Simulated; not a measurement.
**A workflow on C6H6 (Benzvalene)**

We compute a series of 10 runs (HF/STO-3G, UHF/STO-3G, HF/3-21G, UHF/3-21G, HF/6-31G*) of C6H6. 

The results are computed with an electronic-structure code.

### 1 The structure to begin with

C6H6: 12 atoms, total charge 0, spin state singlet. SMILES: `C1=CC2C3C1C23`. The coordinates come from a PBE0-D4/def2-TZVP relaxation. This is one conformer, not always the lowest. The run starts from this shape.

Bond lengths: C1–C2 1.331 Å, C2–C3 1.501 Å, C3–C4 1.516 Å, C1–C5 1.501 Å, C4–C5 1.516 Å, C3–C6 1.516 Å, C4–C6 1.439 Å, C5–C6 1.516 Å, C1–H7 1.080 Å, C2–H8 1.080 Å, C3–H9 1.083 Å, C4–H10 1.080 Å, C5–H11 1.083 Å, C6–H12 1.080 Å. Some angles: C1–C2–C3 105.5°, C2–C1–C5 105.5°, C2–C3–C4 108.7°, C2–C3–C6 108.7°, C4–C3–C6 56.7°, C3–C4–C5 89.5°, C3–C4–C6 61.7°, C5–C4–C6 61.7°, C1–C5–C4 108.7°, C1–C5–C6 108.7°.

### 2 A geometry optimisation at HF/STO-3G (run 1)

input.yaml

```yaml
crystal:
  periodic: [false, false, false]
  atoms:
    - symbol: C
      position_ang: [-0.524790, -1.200480, -0.595490]
    - symbol: C
      position_ang: [-0.082000, -1.277450, 0.657690]
    - symbol: C
      position_ang: [0.395270, 0.103330, 1.000410]
    - symbol: C
      position_ang: [0.887780, 0.776570, -0.265960]
    - symbol: C
      position_ang: [-0.314560, 0.226720, -1.008650]
    - symbol: C
      position_ang: [-0.425830, 1.110400, 0.218640]
    - symbol: H
      position_ang: [-0.950080, -1.977870, -1.213180]
    - symbol: H
      position_ang: [-0.056260, -2.133250, 1.316240]
    - symbol: H
      position_ang: [0.817850, 0.372370, 1.960410]
    - symbol: H
      position_ang: [1.761520, 1.350110, -0.539440]
    - symbol: H
      position_ang: [-0.576140, 0.614680, -1.985180]
    - symbol: H
      position_ang: [-0.932760, 2.034850, 0.454530]
basis:
  gaussian: {orbitals: STO-3G}
hamiltonian: {xc: hf}
relax: {f_tol: 0.002}
output: {orbitals: {seedname: orbitals}}
```

Command:

```sh
$ dft run input.yaml --threads 1 --pin off --max-ram 3480MiB --events-out events.jsonl --progress --plain --runs-dir runs
```

Output:

```text
Warning: RAYON_NUM_THREADS=1 ignored (pool sized by the plan → 1); use --threads N
The last accepted step is kept in runs//last_step.txt (removed where the run ends without a failure and the disk answers)
[... 62 lines left out ...]
Total energy: -6198.32330073 eV, -227.7841799274 hartree
[... 12 lines left out ...]
Dipole moment:     0.035930     0.146744    -0.003682 e Å
```

Run time: 8.4 s. Hardware: 1 thread of Arm Neoverse V1, shared host; peak memory 0.087 GiB.

Step by step:

```
step  energy from the first frame kept (eV)  largest force (eV/Å)
   1                                 0.0000                1.6507
   2                                -0.0327                0.3114
   3                                -0.0371                0.1004
   4                                -0.0378                0.0425
   5                                -0.0379                0.0087
   6                                -0.0379                0.0136
   7                                -0.0379                0.0040
   8                                -0.0379                0.0013
```

After the run. Bond lengths: C1–C2 1.313 Å, C2–C3 1.520 Å, C3–C4 1.520 Å, C1–C5 1.520 Å, C4–C5 1.520 Å, C3–C6 1.520 Å, C4–C6 1.445 Å, C5–C6 1.520 Å, C1–H7 1.079 Å, C2–H8 1.079 Å, C3–H9 1.083 Å, C4–H10 1.078 Å, C5–H11 1.083 Å, C6–H12 1.078 Å. Some angles: C1–C2–C3 105.6°, C2–C1–C5 105.6°, C2–C3–C4 109.0°, C2–C3–C6 109.0°, C4–C3–C6 56.7°, C3–C4–C5 88.9°, C3–C4–C6 61.6°, C5–C4–C6 61.6°, C1–C5–C4 109.0°, C1–C5–C6 109.0°.

### 3 The harmonic vibrations at HF/STO-3G (run 2)

job.yaml

```yaml
crystal:
  periodic: [false, false, false]
  atoms:
    - {symbol: C, position_ang: [-0.523765, -1.209500, -0.586672]}
    - {symbol: C, position_ang: [-0.087106, -1.285404, 0.649275]}
    - {symbol: C, position_ang: [0.396679, 0.112726, 0.997500]}
    - {symbol: C, position_ang: [0.894542, 0.793417, -0.267330]}
    - {symbol: C, position_ang: [-0.311289, 0.235794, -1.006261]}
    - {symbol: C, position_ang: [-0.424023, 1.128378, 0.219124]}
    - {symbol: H, position_ang: [-0.950897, -1.973170, -1.218499]}
    - {symbol: H, position_ang: [-0.053544, -2.129156, 1.321433]}
    - {symbol: H, position_ang: [0.816850, 0.363624, 1.963523]}
    - {symbol: H, position_ang: [1.786441, 1.329028, -0.549540]}
    - {symbol: H, position_ang: [-0.579306, 0.606324, -1.987876]}
    - {symbol: H, position_ang: [-0.964583, 2.027917, 0.465345]}
basis:
  gaussian: {orbitals: STO-3G}
hamiltonian: {xc: hf}
total_charge: 0
phonons: {temperatures: {t_min: 298.15, t_max: 298.15, t_step: 1}}
```

Command:

```sh
$ dft run job.yaml --threads 1 --pin off --max-ram 3480MiB --events-out events.jsonl --progress --plain --runs-dir runs
```

Output:

```text
Warning: RAYON_NUM_THREADS=1 ignored (pool sized by the plan → 1); use --threads N
[... 389 lines left out ...]
Total energy: -6198.32331977 eV, -227.7841806271 hartree
[... 12 lines left out ...]
Dipole moment:     0.035930     0.146745    -0.003682 e Å
Vibrations: 595.14 629.53 862.38 888.08 954.68 957.77 972.04 1006.35 1048.53 1118.41 1146.17 1161.17 1166.64 1177.91 1225.82 1314.98 1345.63 1427.34 1431.87 1437.42 1566.64 1612.40 1713.93 1970.31 3729.35 3734.02 3742.71 3745.70 3778.89 3785.61 cm⁻¹, zero-point energy 3.176935 eV
```

It took 61 s on 1 thread of Arm Neoverse V1, shared host; peak memory 0.086 GiB.

Runs 3 to 9 aren't shown in full; the table further down has their settings and results.

### 4 The harmonic vibrations at HF/6-31G(d) (Cartesian functions) (run 10)

input.yaml

```yaml
crystal:
  periodic: [false, false, false]
  atoms:
    - {symbol: C, position_ang: [-0.523718, -1.204135, -0.590265]}
    - {symbol: C, position_ang: [-0.084581, -1.280472, 0.652591]}
    - {symbol: C, position_ang: [0.395883, 0.110029, 0.997318]}
    - {symbol: C, position_ang: [0.885918, 0.782888, -0.264925]}
    - {symbol: C, position_ang: [-0.311889, 0.233062, -1.005919]}
    - {symbol: C, position_ang: [-0.421245, 1.115026, 0.217317]}
    - {symbol: H, position_ang: [-0.946448, -1.973617, -1.206139]}
    - {symbol: H, position_ang: [-0.057770, -2.128100, 1.309032]}
    - {symbol: H, position_ang: [0.814421, 0.369096, 1.953425]}
    - {symbol: H, position_ang: [1.759550, 1.340428, -0.539355]}
    - {symbol: H, position_ang: [-0.574599, 0.610552, -1.977987]}
    - {symbol: H, position_ang: [-0.935521, 2.025222, 0.454926]}
basis:
  gaussian:
    orbitals: "6-31G*"
phonons:
  temperatures:
    t_min: 298.15
    t_max: 298.15
    t_step: 1
magnetization:
  spin_polarized: false
hamiltonian:
  xc: hf
```

Command:

```sh
$ dft run input.yaml --threads 1 --pin off --max-ram 3480MiB --events-out events.jsonl --progress --plain --runs-dir runs
```

Output:

```text
Warning: RAYON_NUM_THREADS=1 ignored (pool sized by the plan → 1); use --threads N
[... 386 lines left out ...]
Total energy: -6274.15139321 eV, -230.5708109278 hartree
[... 12 lines left out ...]
Dipole moment:     0.041596     0.169914    -0.004261 e Å
Vibrations: 558.88 587.41 730.24 777.68 845.97 852.93 882.21 890.01 924.77 994.95 1004.96 1043.16 1066.25 1070.03 1125.96 1221.08 1247.46 1256.80 1303.95 1338.68 1410.42 1476.18 1551.90 1791.38 3367.93 3368.34 3397.97 3403.67 3416.50 3430.89 cm⁻¹, zero-point energy 2.872625 eV
```

Wall time 2.9 min (1 thread of Arm Neoverse V1, shared host); peak memory 0.2 GiB.

### 5 The series

```
run                            level         task  walk f tol  partner  energy (Eh)  dipole moment (D)  wall time
  1                        HF/STO-3G     optimise       0.002     base  -227.784180               0.73      8.4 s
  2                        HF/STO-3G  frequencies           –     base  -227.784181               0.73       61 s
  3                       UHF/STO-3G       energy           –   cation  -227.551640                  –     0.46 s
  4                       UHF/STO-3G     optimise           –   cation  -227.572425                  –      7.5 s
  5                         HF/3-21G     optimise       0.002     base  -229.267016               0.94      9.9 s
  6                         HF/3-21G  frequencies           –     base  -229.267016               0.94       35 s
  7                        UHF/3-21G       energy           –   cation  -228.993099                  –     0.95 s
  8                        UHF/3-21G     optimise           –   cation  -229.007573                  –       14 s
  9  HF/6-31G* (Cartesian functions)     optimise       0.002     base  -230.570811               0.84       24 s
 10  HF/6-31G* (Cartesian functions)  frequencies           –     base  -230.570811               0.84    2.9 min
```

### 6 Outcome

| quantity | value |
| --- | --- |
| run 10, HF/6-31G*: total energy | -230.57081 Eh |
| run 10, HF/6-31G*: dipole moment | 0.84 D |
| run 10, HF/6-31G*: largest force on an atom | 0.001 eV/Å |
| run 10, HF/6-31G*: lowest harmonic wavenumber | 559 cm⁻¹ |
| run 10, HF/6-31G*: highest harmonic wavenumber | 3431 cm⁻¹ |
| run 10, HF/6-31G*: zero-point energy | 277.2 kJ/mol |
| vertical ionisation energy (to the doublet cation), HF/STO-3G | 6.328 eV |
| vertical ionisation energy (to the doublet cation), HF/3-21G | 7.454 eV |
| adiabatic ionisation energy (to the doublet cation, no zero-point term), HF/STO-3G | 5.762 eV |
| adiabatic ionisation energy (to the doublet cation, no zero-point term), HF/3-21G | 7.060 eV |

At HF/STO-3G: the vertical ionisation energy comes to 6.33 eV (611 kJ/mol). In a minimal basis such a difference can be off by several eV, whatever the method. At HF/3-21G: removing an electron at fixed nuclei costs 7.45 eV (719 kJ/mol). At HF/STO-3G: the adiabatic ionisation energy (to the doublet cation, no zero-point term) is 5.76 eV (133 kcal/mol). At HF/3-21G: the adiabatic ionisation energy (to the doublet cation, no zero-point term) is 7.06 eV (163 kcal/mol). In runs 1, 2, 3, 4 the basis is minimal, so the values are rough. All runs together took 5.6 min, the longest 2.9 min.
